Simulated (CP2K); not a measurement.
# A workflow on C5H12O (neopentyl alcohol)

Aim: a series of 8 runs (PDG) of C5H12O (neopentyl alcohol). 

The calculation is run with CP2K 2026.2.

3 further runs of the same task are left out: 1 that didn't finish, 2 set aside as unsound or not needed.

**1. The structure to begin with**

C5H12O: 18 atoms, total charge 0, spin state singlet. As SMILES, `CC(C)(C)CO`. One bond was lengthened or shortened from a relaxed shape. The run starts from this shape.

Some bond lengths: C1–C2 1.529 Å, C2–C3 1.529 Å, C2–C4 1.532 Å, C2–C5 1.543 Å, C5–O6 1.406 Å, C1–H7 1.087 Å, C1–H8 1.087 Å, C1–H9 1.088 Å, C3–H10 0.925 Å, C3–H11 1.087 Å, C3–H12 1.088 Å, C4–H13 1.089 Å, C4–H14 1.089 Å, C4–H15 1.087 Å, C5–H16 1.101 Å, C5–H17 1.092 Å. Some angles: C1–C2–C3 110.1°, C1–C2–C4 109.7°, C1–C2–C5 109.2°, C3–C2–C4 109.4°, C3–C2–C5 108.4°, C4–C2–C5 110.1°, C2–C5–O6 114.2°, C2–C1–H7 110.4°, C2–C1–H8 110.1°, C2–C1–H9 110.6°.

**2. A geometry optimisation at PDG (held atoms (10, 3), held value 0.9248 angstrom, restraint k 0.5 a.u.) (run 1)**

Contents of calc.inp:

```
&GLOBAL
  PROJECT_NAME calc
  RUN_TYPE GEO_OPT
  PRINT_LEVEL LOW
&END GLOBAL

! ionic moves
&MOTION
  &GEO_OPT
    OPTIMIZER BFGS
    MAX_ITER 100
    MAX_FORCE 0.001
    RMS_FORCE 6.7E-04
  &END GEO_OPT
  &CONSTRAINT
    &COLLECTIVE
      COLVAR 1
      INTERMOLECULAR T
      TARGET [angstrom] 0.9248
      &RESTRAINT
        K 0.5
      &END RESTRAINT
    &END COLLECTIVE
  &END CONSTRAINT
  ! extra output
  &PRINT
    &TRAJECTORY
      &EACH
        GEO_OPT 1
      &END EACH
    &END TRAJECTORY
    &FORCES ON
      &EACH
        GEO_OPT 1
      &END EACH
    &END FORCES
    &RESTART OFF
    &END RESTART
    &RESTART_HISTORY OFF
    &END RESTART_HISTORY
  &END PRINT
&END MOTION

&FORCE_EVAL
  METHOD Quickstep
  &DFT
    CHARGE 0
    MULTIPLICITY 1
    &QS
      METHOD PDG
      EPS_DEFAULT 1.0E-10
      &SE
        &COULOMB
          CUTOFF [angstrom] 50
          RC_RANGE [angstrom] 0
        &END COULOMB
        &EXCHANGE
          CUTOFF [angstrom] 50
          RC_RANGE [angstrom] 0
        &END EXCHANGE
      &END SE
    &END QS
    ! cluster boundary conditions
    &POISSON
      PERIODIC NONE
      POISSON_SOLVER ANALYTIC
    &END POISSON
    &SCF
      SCF_GUESS ATOMIC
      EPS_SCF 1.0E-07
      MAX_SCF 80
      ADDED_MOS 8
      &DIAGONALIZATION
        ALGORITHM STANDARD
      &END DIAGONALIZATION
      &MIXING
        METHOD DIRECT_P_MIXING
        ALPHA 0.4
      &END MIXING
    &END SCF
    ! extra output
    &PRINT
      &MOMENTS
        PERIODIC F
        REFERENCE COM
        MAX_MOMENT 1
      &END MOMENTS
      &MULLIKEN OFF
      &END MULLIKEN
      &HIRSHFELD OFF
      &END HIRSHFELD
    &END PRINT
  &END DFT
  &SUBSYS
    &CELL
      ABC [angstrom] 12.4 12.3 11.7
      PERIODIC NONE
    &END CELL
    &COORD
      C      5.848075     4.863970     6.610055
      C      6.341665     6.165190     5.976075
      C      7.843315     6.329030     6.215465
      C      6.067055     6.141640     4.468785
      C      5.610995     7.356450     6.629175
      O      4.214455     7.334460     6.469355
      H      6.140805     4.816590     7.656195
      H      4.763305     4.811300     6.557615
      H      6.266705     4.003030     6.093995
      H      8.157797     7.097525     5.808314
      H      8.384155     5.478420     5.807845
      H      8.057095     6.393580     7.279845
      H      6.308345     7.102610     4.016875
      H      5.024075     5.907060     4.263665
      H      6.677705     5.379030     3.991145
      H      6.025885     8.296970     6.234835
      H      5.776455     7.337530     7.708855
      H      4.015845     7.378480     5.527115
    &END COORD
    &COLVAR
      &DISTANCE
        ATOMS 10 3
      &END DISTANCE
    &END COLVAR
  &END SUBSYS
&END FORCE_EVAL
```

Launch:

```
$ OMP_NUM_THREADS=1 cp2k.psmp -i calc.inp > calc.out 2>&1
```

Output:

```text
CP2K| version string:                                       CP2K version 2026.2
[...]
 GLOBAL| Method name                                                        CP2K
[...]
 GLOBAL| Run type                                                        GEO_OPT
[...]
                             - Atoms:                                         18
[...]
                             - Spherical basis functions:                     36
[...]
 Number of electrons:                                                         38
[...]
     1 P_Mix/Diag. 0.40E+00    0.0     0.84255718       -28.4864190418 -2.85E+01
[...]
  *** SCF run converged in    18 steps ***
[...]
 ENERGY| Total FORCE_EVAL ( QS ) energy [hartree]            -39.922234738365496
[...]
 OPT| Step number                                                              0
[...]
 OPT| Total energy [hartree]                                      -39.9222347384
[...]
 OPT| Step number                                                             31
[...]
 OPT| Total energy [hartree]                                      -39.9345576973
[...]
 OPT| Step number                                                             32
[...]
 OPT| Total energy [hartree]                                      -39.9345579709
[...]
 ***                    GEOMETRY OPTIMIZATION COMPLETED                      ***
[...]
     9 DIIS/Diag.  0.88E-07    0.0     0.00000004       -39.9394156414  2.84E-14
  *** SCF run converged in     9 steps ***
  Core-core repulsion energy [eV]:                           3665.10204082148721
  Core Hamiltonian energy [eV]:                             -1651.46782877589612
  Two-electron integral energy [eV]:                        -6200.88196414281356
  Electronic energy [eV]:                                   -4751.90881084730336
  Total energy [eV]:                                        -1086.80677002581592
  Atomic reference energy [eV]:                              1083.52422297232624
  Heat of formation [kcal/mol]:                               -75.69733933494302
[...]
 SE_DIPOLE| Moment [Debye]         -1.09818199       0.27328670       1.18818805
 SE_DIPOLE| Derivative [a.u.]       0.00000000       0.00000000       0.00000000
 ENERGY| Total FORCE_EVAL ( QS ) energy [hartree]            -39.934557970906383
[...]
```

It took 2.6 s on 1 thread of AMD EPYC 7R43 (Zen 3), shared host; peak memory 0.18 GiB.

Step by step:

| step | energy from the first frame kept (eV) |
| --- | --- |
| 1 | 0.0000 |
| 3 | -0.3410 |
| 5 | -0.3457 |
| 7 | -0.3473 |
| 9 | -0.3484 |
| 11 | -0.3498 |
| 13 | -0.3509 |
| 15 | -0.3513 |
| 17 | -0.3516 |
| 19 | -0.3517 |
| 21 | -0.3518 |
| 23 | -0.3518 |
| 25 | -0.3519 |
| 27 | -0.3520 |
| 29 | -0.3521 |
| 31 | -0.3521 |
| 33 | -0.3521 |

After the run. Some bond lengths: C1–C2 1.524 Å, C2–C3 1.534 Å, C2–C4 1.527 Å, C2–C5 1.548 Å, C5–O6 1.396 Å, C1–H7 1.093 Å, C1–H8 1.094 Å, C1–H9 1.093 Å, C3–H10 0.977 Å, C3–H11 1.099 Å, C3–H12 1.099 Å, C4–H13 1.093 Å, C4–H14 1.094 Å, C4–H15 1.094 Å, C5–H16 1.118 Å, C5–H17 1.106 Å. Some angles: C1–C2–C3 109.3°, C1–C2–C4 109.6°, C1–C2–C5 110.5°, C3–C2–C4 108.9°, C3–C2–C5 107.7°, C4–C2–C5 110.7°, C2–C5–O6 115.0°, C2–C1–H7 113.0°, C2–C1–H8 113.3°, C2–C1–H9 113.0°.

**3. A structure relaxation at PDG (held atoms (10, 3), held value 1.0009 angstrom, restraint k 0.5 a.u.) (run 2)**

Contents of mol.inp:

```
&FORCE_EVAL
  METHOD QUICKSTEP
  &DFT
    CHARGE 0
    MULTIPLICITY 1
    ! Quickstep
    &QS
      METHOD PDG
      EPS_DEFAULT 1.0E-10
      &SE
        &COULOMB
          CUTOFF [angstrom] 50
          RC_RANGE [angstrom] 0
        &END COULOMB
        &EXCHANGE
          CUTOFF [angstrom] 50
          RC_RANGE [angstrom] 0
        &END EXCHANGE
      &END SE
    &END QS
    &POISSON
      PERIODIC NONE
      POISSON_SOLVER ANALYTIC
    &END POISSON
    ! self-consistent field
    &SCF
      SCF_GUESS ATOMIC
      EPS_SCF 1.0E-07
      MAX_SCF 80
      ADDED_MOS 8
      &DIAGONALIZATION
        ALGORITHM STANDARD
      &END DIAGONALIZATION
      &MIXING
        METHOD DIRECT_P_MIXING
        ALPHA 0.4
      &END MIXING
    &END SCF
    &PRINT
      &MOMENTS
        PERIODIC F
        REFERENCE COM
        MAX_MOMENT 1
      &END MOMENTS
      &MULLIKEN OFF
      &END MULLIKEN
      &HIRSHFELD OFF
      &END HIRSHFELD
    &END PRINT
  &END DFT
  &SUBSYS
    ! vacuum box
    &CELL
      ABC [angstrom] 12.4 12.3 11.7
      PERIODIC NONE
    &END CELL
    &COORD
      C      5.848075     4.863970     6.610055
      C      6.341665     6.165190     5.976075
      C      7.843315     6.329030     6.215465
      C      6.067055     6.141640     4.468785
      C      5.610995     7.356450     6.629175
      O      4.214455     7.334460     6.469355
      H      6.140805     4.816590     7.656195
      H      4.763305     4.811300     6.557615
      H      6.266705     4.003030     6.093995
      H      8.183675     7.160763     5.774810
      H      8.384155     5.478420     5.807845
      H      8.057095     6.393580     7.279845
      H      6.308345     7.102610     4.016875
      H      5.024075     5.907060     4.263665
      H      6.677705     5.379030     3.991145
      H      6.025885     8.296970     6.234835
      H      5.776455     7.337530     7.708855
      H      4.015845     7.378480     5.527115
    &END COORD
    &COLVAR
      &DISTANCE
        ATOMS 10 3
      &END DISTANCE
    &END COLVAR
  &END SUBSYS
&END FORCE_EVAL

&MOTION
  &GEO_OPT
    OPTIMIZER BFGS
    MAX_ITER 100
    MAX_FORCE 0.001
    RMS_FORCE 6.7E-04
  &END GEO_OPT
  &CONSTRAINT
    &COLLECTIVE
      COLVAR 1
      INTERMOLECULAR T
      TARGET [angstrom] 1.0009
      &RESTRAINT
        K 0.5
      &END RESTRAINT
    &END COLLECTIVE
  &END CONSTRAINT
  &PRINT
    &TRAJECTORY
      &EACH
        GEO_OPT 1
      &END EACH
    &END TRAJECTORY
    &FORCES ON
      &EACH
        GEO_OPT 1
      &END EACH
    &END FORCES
    &RESTART OFF
    &END RESTART
    &RESTART_HISTORY OFF
    &END RESTART_HISTORY
  &END PRINT
&END MOTION

&GLOBAL
  PROJECT_NAME mol
  RUN_TYPE GEO_OPT
  PRINT_LEVEL LOW
&END GLOBAL
```

Launch:

```
$ OMP_NUM_THREADS=1 cp2k.psmp -i mol.inp > mol.out 2>&1
```

Output:

```text
CP2K| version string:                                       CP2K version 2026.2
[...]
 GLOBAL| Method name                                                        CP2K
[...]
 GLOBAL| Run type                                                        GEO_OPT
[...]
                             - Atoms:                                         18
[...]
                             - Spherical basis functions:                     36
[...]
 Number of electrons:                                                         38
[...]
     1 P_Mix/Diag. 0.40E+00    0.0     0.84234780       -28.5282213339 -2.85E+01
[...]
  *** SCF run converged in    18 steps ***
[...]
 ENERGY| Total FORCE_EVAL ( QS ) energy [hartree]            -39.938951680000457
[...]
 OPT| Step number                                                              0
[...]
 OPT| Total energy [hartree]                                      -39.9389516800
[...]
 OPT| Step number                                                             30
[...]
 OPT| Total energy [hartree]                                      -39.9451193113
[...]
 OPT| Step number                                                             31
[...]
 OPT| Total energy [hartree]                                      -39.9451196563
[...]
 ***                    GEOMETRY OPTIMIZATION COMPLETED                      ***
[...]
     9 DIIS/Diag.  0.75E-07    0.0     0.00000003       -39.9463451582 -1.14E-13
  *** SCF run converged in     9 steps ***
  Core-core repulsion energy [eV]:                           3662.57972818252847
  Core Hamiltonian energy [eV]:                             -1651.21584313074254
  Two-electron integral energy [eV]:                        -6196.71843363515291
  Electronic energy [eV]:                                   -4749.57505994831899
  Total energy [eV]:                                        -1086.99533176579030
  Atomic reference energy [eV]:                              1083.52422297232624
  Heat of formation [kcal/mol]:                               -80.04567670340366
[...]
 SE_DIPOLE| Moment [Debye]         -1.11348165       0.25306709       1.19916110
 SE_DIPOLE| Derivative [a.u.]       0.00000000       0.00000000       0.00000000
 ENERGY| Total FORCE_EVAL ( QS ) energy [hartree]            -39.945119656268602
[...]
```

Run time: 2.5 s. Hardware: 1 thread of AMD EPYC 7R43 (Zen 3), shared host; peak memory 0.18 GiB.

Steps, from the record of the run:

```
step  energy from the first frame kept (eV)
   1                                 0.0000
   3                                -0.1203
   5                                -0.1230
   7                                -0.1245
   9                                -0.1255
  11                                -0.1271
  13                                -0.1279
  15                                -0.1283
  17                                -0.1285
  19                                -0.1286
  21                                -0.1286
  23                                -0.1287
  25                                -0.1288
  27                                -0.1288
  29                                -0.1289
  31                                -0.1290
  32                                -0.1290
```

After the run. Some bond lengths: C1–C2 1.524 Å, C2–C3 1.532 Å, C2–C4 1.527 Å, C2–C5 1.547 Å, C5–O6 1.396 Å, C1–H7 1.093 Å, C1–H8 1.094 Å, C1–H9 1.093 Å, C3–H10 1.027 Å, C3–H11 1.096 Å, C3–H12 1.096 Å, C4–H13 1.093 Å, C4–H14 1.094 Å, C4–H15 1.094 Å, C5–H16 1.118 Å, C5–H17 1.106 Å. Some angles: C1–C2–C3 109.3°, C1–C2–C4 109.6°, C1–C2–C5 110.5°, C3–C2–C4 108.9°, C3–C2–C5 107.7°, C4–C2–C5 110.7°, C2–C5–O6 115.0°, C2–C1–H7 113.0°, C2–C1–H8 113.3°, C2–C1–H9 113.0°.

**4. A geometry optimisation at PDG (held atoms (10, 3), held value 1.088 angstrom, restraint k 0.5 a.u.) (run 3)**

Contents of run.inp:

```
&GLOBAL
    PROJECT run
    RUN_TYPE GEO_OPT
    PRINT_LEVEL LOW
&END GLOBAL

&FORCE_EVAL
    METHOD Quickstep
    &DFT
        CHARGE 0
        MULTIPLICITY 1
        ! Quickstep
        &QS
            METHOD PDG
            EPS_DEFAULT 1.0E-10
            &SE
                &COULOMB
                    CUTOFF [angstrom] 50
                    RC_RANGE [angstrom] 0
                &END COULOMB
                &EXCHANGE
                    CUTOFF [angstrom] 50
                    RC_RANGE [angstrom] 0
                &END EXCHANGE
            &END SE
        &END QS
        ! isolated system
        &POISSON
            PERIODIC NONE
            POISSON_SOLVER ANALYTIC
        &END POISSON
        ! SCF settings
        &SCF
            SCF_GUESS ATOMIC
            EPS_SCF 1.0E-07
            MAX_SCF 80
            ADDED_MOS 8
            &DIAGONALIZATION
                ALGORITHM STANDARD
            &END DIAGONALIZATION
            &MIXING
                METHOD DIRECT_P_MIXING
                ALPHA 0.4
            &END MIXING
        &END SCF
        ! extra output
        &PRINT
            &MOMENTS
                PERIODIC F
                REFERENCE COM
                MAX_MOMENT 1
            &END MOMENTS
            &MULLIKEN OFF
            &END MULLIKEN
            &HIRSHFELD OFF
            &END HIRSHFELD
        &END PRINT
    &END DFT
    &SUBSYS
        &CELL
            ABC [angstrom] 12.4 12.3 11.7
            PERIODIC NONE
        &END CELL
        &COORD
            C      5.848075     4.863970     6.610055
            C      6.341665     6.165190     5.976075
            C      7.843315     6.329030     6.215465
            C      6.067055     6.141640     4.468785
            C      5.610995     7.356450     6.629175
            O      4.214455     7.334460     6.469355
            H      6.140805     4.816590     7.656195
            H      4.763305     4.811300     6.557615
            H      6.266705     4.003030     6.093995
            H      8.213294     7.233141     5.736464
            H      8.384155     5.478420     5.807845
            H      8.057095     6.393580     7.279845
            H      6.308345     7.102610     4.016875
            H      5.024075     5.907060     4.263665
            H      6.677705     5.379030     3.991145
            H      6.025885     8.296970     6.234835
            H      5.776455     7.337530     7.708855
            H      4.015845     7.378480     5.527115
        &END COORD
        &COLVAR
            &DISTANCE
                ATOMS 10 3
            &END DISTANCE
        &END COLVAR
    &END SUBSYS
&END FORCE_EVAL

&MOTION
    &GEO_OPT
        OPTIMIZER BFGS
        MAX_ITER 100
        MAX_FORCE 0.001
        RMS_FORCE 6.7E-04
    &END GEO_OPT
    &CONSTRAINT
        &COLLECTIVE
            COLVAR 1
            INTERMOLECULAR T
            TARGET [angstrom] 1.0880
            &RESTRAINT
                K 0.5
            &END RESTRAINT
        &END COLLECTIVE
    &END CONSTRAINT
    ! extra output
    &PRINT
        &TRAJECTORY
            &EACH
                GEO_OPT 1
            &END EACH
        &END TRAJECTORY
        &FORCES ON
            &EACH
                GEO_OPT 1
            &END EACH
        &END FORCES
        &RESTART OFF
        &END RESTART
        &RESTART_HISTORY OFF
        &END RESTART_HISTORY
    &END PRINT
&END MOTION
```

Launch:

```
$ OMP_NUM_THREADS=1 cp2k.psmp run.inp > run.out
```

Output:

```text
CP2K| version string:                                       CP2K version 2026.2
[...]
 GLOBAL| Method name                                                        CP2K
[...]
 GLOBAL| Run type                                                        GEO_OPT
[...]
                             - Atoms:                                         18
[...]
                             - Spherical basis functions:                     36
[...]
 Number of electrons:                                                         38
[...]
     1 P_Mix/Diag. 0.40E+00    0.0     0.84206187       -28.5650915587 -2.86E+01
[...]
  *** SCF run converged in    18 steps ***
[...]
 ENERGY| Total FORCE_EVAL ( QS ) energy [hartree]            -39.944774760249281
[...]
 OPT| Step number                                                              0
[...]
 OPT| Total energy [hartree]                                      -39.9447747602
[...]
 OPT| Step number                                                             30
[...]
 OPT| Total energy [hartree]                                      -39.9492588317
[...]
 OPT| Step number                                                             31
[...]
 OPT| Total energy [hartree]                                      -39.9492592433
[...]
 ***                    GEOMETRY OPTIMIZATION COMPLETED                      ***
[...]
    12 DIIS/Diag.  0.33E-07    0.0     0.00000005       -39.9492624362  8.53E-14
  *** SCF run converged in    12 steps ***
  Core-core repulsion energy [eV]:                           3659.66721319789258
  Core Hamiltonian energy [eV]:                             -1650.83127602172317
  Two-electron integral energy [eV]:                        -6191.82130422657792
  Electronic energy [eV]:                                   -4746.74192813501213
  Total energy [eV]:                                        -1087.07471493711978
  Atomic reference energy [eV]:                              1083.52422297232624
  Heat of formation [kcal/mol]:                               -81.87629626793768
[...]
 SE_DIPOLE| Moment [Debye]         -1.12842816       0.23100423       1.21078507
 SE_DIPOLE| Derivative [a.u.]       0.00000000       0.00000000       0.00000000
 ENERGY| Total FORCE_EVAL ( QS ) energy [hartree]            -39.949259243276956
[...]
```

Wall time 2.6 s (1 thread of AMD EPYC 7R43 (Zen 3), shared host); peak memory 0.18 GiB.

Step by step:

```
step  energy from the first frame kept (eV)
   1                                 0.0000
   3                                -0.0249
   5                                -0.0270
   7                                -0.0285
   9                                -0.0294
  11                                -0.0309
  13                                -0.0317
  15                                -0.0322
  17                                -0.0325
  19                                -0.0325
  21                                -0.0326
  23                                -0.0326
  25                                -0.0327
  27                                -0.0328
  29                                -0.0328
  31                                -0.0329
  32                                -0.0329
```

After the run. Some bond lengths: C1–C2 1.524 Å, C2–C3 1.529 Å, C2–C4 1.527 Å, C2–C5 1.547 Å, C5–O6 1.396 Å, C1–H7 1.093 Å, C1–H8 1.094 Å, C1–H9 1.093 Å, C3–H10 1.089 Å, C3–H11 1.094 Å, C3–H12 1.094 Å, C4–H13 1.093 Å, C4–H14 1.094 Å, C4–H15 1.094 Å, C5–H16 1.118 Å, C5–H17 1.106 Å. Some angles: C1–C2–C3 109.3°, C1–C2–C4 109.6°, C1–C2–C5 110.6°, C3–C2–C4 108.9°, C3–C2–C5 107.7°, C4–C2–C5 110.7°, C2–C5–O6 115.0°, C2–C1–H7 113.0°, C2–C1–H8 113.3°, C2–C1–H9 113.0°.

Runs 4 to 7 aren't shown in full; the table further down has their settings and results.

[end of part 1 of 2]
